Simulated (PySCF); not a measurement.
Several orderings of computed values.

All species are isolated and taken at one optimised geometry, non-relativistic unless stated. Electronic properties by PySCF.

The conformers computed, where there is a choice (atom-mapped SMILES and torsion angles):
- `[CH2:1]=[C:2]1[CH2:3][C@@:4]1([C:5]#[N:6])[CH2:7][F:8]`: C3–C4–C7–F8 -67°
- `[CH2:1]=[CH:2][CH2:3][C@@H:4]1[O:5][C@@:6]1([F:7])[CH2:8][Cl:9]`: C1–C2–C3–C4 118°, C2–C3–C4–O5 159°, O5–C6–C8–Cl9 140°
- `[CH:1]#[C:2][c:3]1[cH:4][p:5][cH:6][n:7][c:8]1[CH:9]=[O:10]`: N7–C8–C9–O10 180°
- `[CH3:1][C:2](=[S:3])[CH2:4][O:5][SiH3:6]`: C1–C2–C4–O5 1°, C2–C4–O5–Si6 178°

The conformers of `F[C@@]12CC[C@@H](O1)[C@@H](Cl)C2`, `C=CO[Si@H](O)SC=C` and `O=C1COC[C@@]1(F)CCl` aren't listed.

(1) Rank by electronic spatial extent ⟨r²⟩ about the centre of nuclear charge, lowest first (PBE0/def2-SVPD at GFN2-xTB geometries).
A. `C1(C[C@@]1(C#N)CF)=C`
B. `C=CC[C@@H]1O[C@@]1(F)CCl`
C. `Fc1ccccn1`
D. `C#Cc1cpcnc1C=O`

(2) Rank by smallest rotational constant, highest first (GFN2-xTB).
A. `N#C[C@@]1(C(C1)=C)CF` (C6H6FN)
B. `FC1=CC=CC=N1` (C5H4FN)
C. `C=CC[C@@H]1O[C@@]1(F)CCl` (C6H8ClFO)
D. `CC(=O)C#N` (C3H3NO)
E. `S=C(C)CO[SiH3]` (C3H8OSSi)
F. `CS` (CH4S)

(3) Rank by lowest singlet excitation, lowest first (TDDFT PBE0/def2-SVPD at GFN2-xTB geometries).
A. `Fc1ccccn1`
B. `C=CC[C@@H]1O[C@@]1(F)CCl`
C. `C=C1C[C@@]1(C#N)CF`
D. `Fc1cccnc1`

(4) Rank by lowest triplet excitation (Tamm–Dancoff), lowest first (TDA PBE0/def2-SVPD at GFN2-xTB geometries).
A. `C#Cc1cpcnc1C=O`
B. `Fc1ccccn1`
C. `C=CO[Si@H](O)SC=C`
D. `O=C1COC[C@@]1(F)CCl`
E. `Fc1cccnc1`
F. `F[C@@]12CC[C@@H](O1)[C@@H](Cl)C2`
G. `C([C@]1([C@@H](O1)CC=C)F)Cl`

(5) By how much do the two ends of that ranking differ?

(6) Rank by HOMO–LUMO gap, lowest first (PBE0/def2-SVPD at GFN2-xTB geometries).
A. `F[C@@]12CC[C@@H](O1)[C@@H](Cl)C2`
B. `C#Cc1cpcnc1C=O`
C. `C=C1C[C@@]1(C#N)CF`
D. `C=CO[Si@H](O)SC=C`
E. `O=C1COC[C@@]1(F)CCl`

(7) By how much do the two ends of that ranking differ?

(8) Rank by dipole moment, lowest first (PBE0/def2-SVPD at GFN2-xTB geometries).
A. `C=CC[C@@H]1O[C@@]1(F)CCl`
B. `Fc1ccccn1`
C. `C=C1C[C@@]1(C#N)CF`
D. `C#CC1=C(C=O)N=CP=C1`
E. `Fc1cccnc1`

(9) By how much do the two ends of that ranking differ?

Results:

(1) C (613 bohr²), A (946 bohr²), D (1571 bohr²), B (1626 bohr²).

(2) F (12.412 GHz), D (3.071 GHz), B (1.862 GHz), A (1.297 GHz), E (0.850 GHz), C (0.713 GHz).

(3) D (4.86 eV), A (5.31 eV), C (6.44 eV), B (7.01 eV).

(4) A (2.42 eV), D (3.33 eV), C (3.88 eV), E (4.13 eV), B (4.26 eV), G (4.46 eV), F (6.44 eV).

(5) By 4.02 eV, between `F[C@@]12CC[C@@H](O1)[C@@H](Cl)C2` and `C#Cc1cpcnc1C=O`.

(6) B (4.25 eV), E (5.90 eV), D (6.38 eV), C (7.66 eV), A (8.29 eV).

(7) By 4.04 eV, between `F[C@@]12CC[C@@H](O1)[C@@H](Cl)C2` and `C#Cc1cpcnc1C=O`.

(8) A (1.24 D), E (2.04 D), D (2.34 D), B (3.36 D), C (4.64 D).

(9) By 3.40 D, between `C=C1C[C@@]1(C#N)CF` and `C=CC[C@@H]1O[C@@]1(F)CCl`.

Cost: 11 timed runs behind this (inputs of 6 to 17 atoms) needed 2.9 s to 3.8 min of wall time each (median 44 s), on one thread of various Arm Neoverse and Intel Xeon processors (where recorded). Some hosts were shared with other jobs, which can slow a run.
